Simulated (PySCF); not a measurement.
Isomers of C4H7FS.

All values: PBE0/def2-SVPD (PySCF) at GFN2-xTB geometries, gas phase, one conformer each. Core orbitals are frozen in the response; Δα² is half the sum of the squared differences of the principal polarisabilities.

Question: Rank by HOMO–LUMO gap, highest first.
A. `[F:1][C@@H:2]1[CH2:3][CH2:4][CH2:5][S:6]1` with F1–C2–C3–C4 -79°, C2–C3–C4–C5 -50°, C3–C4–C5–S6 37°, C4–C5–S6–C2 -12°
B. `[CH3:1][C@@H:2]1[S:3][C@@H:4]1[CH2:5][F:6]` with S3–C4–C5–F6 -158°
C. `[CH3:1]/[CH:2]=[C:3](\[F:4])[S:5][CH3:6]` with C2–C3–S5–C6 174°

Answer: A (7.20 eV), B (6.66 eV), C (6.25 eV).

Question: Rank by dipole moment, highest first.
A. `[CH3:1]/[CH:2]=[C:3](/[F:4])[S:5][CH3:6]` with C2–C3–S5–C6 -166°
B. `[F:1][C@@H:2]1[CH2:3][CH2:4][CH2:5][S:6]1` with F1–C2–C3–C4 -79°, C2–C3–C4–C5 -50°, C3–C4–C5–S6 37°, C4–C5–S6–C2 -12°
C. `[CH3:1]/[CH:2]=[C:3](\[F:4])[S:5][CH3:6]` with C2–C3–S5–C6 174°

Answer: B (2.76 D), A (0.57 D), C (0.41 D).

All values together:

```csv
SMILES,μ (D),HOMO (eV),LUMO (eV),α (Å³),Δα (Å³)
C/C=C(/F)SC,0.57,-6.19,0.15,10.83,6.37
F[C@@H]1CCCS1,2.76,-6.78,0.42,9.84,1.94
C[C@@H]1S[C@@H]1CF,0.65,-6.82,-0.16,10.06,2.13
C/C=C(\F)SC,0.41,-6.08,0.17,10.97,6.95
```

Conformers: `[CH3:1]/[CH:2]=[C:3](/[F:4])[S:5][CH3:6]` with C2–C3–S5–C6 -166°; `[F:1][C@@H:2]1[CH2:3][CH2:4][CH2:5][S:6]1` with F1–C2–C3–C4 -79°, C2–C3–C4–C5 -50°, C3–C4–C5–S6 37°, C4–C5–S6–C2 -12°; `[CH3:1][C@@H:2]1[S:3][C@@H:4]1[CH2:5][F:6]` with S3–C4–C5–F6 -158°; `[CH3:1]/[CH:2]=[C:3](\[F:4])[S:5][CH3:6]` with C2–C3–S5–C6 174°.

Cost: 4 timed runs behind this (TDDFT PBE0/def2-SVPD; inputs of 13 atoms) took 12 to 28 s of wall time each, on one thread of various AMD EPYC, Arm Neoverse and Intel Xeon processors. The hosts were shared with other jobs, which can slow a run.
